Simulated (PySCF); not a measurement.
CH5N, SMILES NC. Atoms are numbered in the order given.

```xyz
7

C     -0.7012    -0.0177     0.0000
N      0.7452     0.1211     0.0000
H     -1.1131     0.4854     0.8777
H     -1.1131     0.4854    -0.8777
H     -1.0753    -1.0520     0.0000
H      1.1463    -0.3301     0.8120
H      1.1463    -0.3301    -0.8120
```
Charge 0, spin multiplicity 1.

The structure is a stationary point at PBE0-D3(BJ)/def2-TZVP.

Calculation: PBE/def2-TZVPD (PySCF).

Mulliken values depend strongly on the basis, most of all with diffuse functions as here. ESP charges are fitted to the potential on shells at 1.4 to 2.0 van der Waals radii. Atomic charges (e):

```json
[
 {"atom": "C1", "IAO": "-0.32", "Mulliken": "-0.56", "ESP fit": "0.24", "meta-Löwdin": "-0.25"},
 {"atom": "N2", "IAO": "-0.60", "Mulliken": "-0.45", "ESP fit": "-0.88", "meta-Löwdin": "-0.50"},
 {"atom": "H3", "IAO": "0.15", "Mulliken": "0.22", "ESP fit": "0.02", "meta-Löwdin": "0.12"},
 {"atom": "H4", "IAO": "0.15", "Mulliken": "0.22", "ESP fit": "0.02", "meta-Löwdin": "0.12"},
 {"atom": "H5", "IAO": "0.12", "Mulliken": "0.22", "ESP fit": "-0.06", "meta-Löwdin": "0.09"},
 {"atom": "H6", "IAO": "0.25", "Mulliken": "0.17", "ESP fit": "0.33", "meta-Löwdin": "0.21"},
 {"atom": "H7", "IAO": "0.25", "Mulliken": "0.17", "ESP fit": "0.33", "meta-Löwdin": "0.21"}
]
```
